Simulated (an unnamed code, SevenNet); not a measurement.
## 1T (CdI2-type) PdTe₂: properties by level of theory

```csv
level (code),equilibrium lattice constant a (Å),lattice parameter c (Å)
SevenNet-0 (SevenNet),?,5.162
PBEsol (unnamed code),?,?
rVV10 (unnamed code),?,5.288
PBE0 (unnamed code),?,5.159
```

Q: Complete the blanks.

A: 
- SevenNet-0 (SevenNet), equilibrium lattice constant a (Å): 4.148
- PBEsol (unnamed code), equilibrium lattice constant a (Å): 4.040
- PBEsol (unnamed code), lattice parameter c (Å): 5.069
- rVV10 (unnamed code), equilibrium lattice constant a (Å): 4.137
- PBE0 (unnamed code), equilibrium lattice constant a (Å): 4.059

Caveats: the cell comes from a level without a dispersion term, which matters for the spacing of layers, chains or molecules (PBEsol, PBE0). The unnamed code's density-functional and Hartree–Fock values are scalar-relativistic unless marked +SOC, with PAW data made under PBE.

Computed values are for the static lattice.
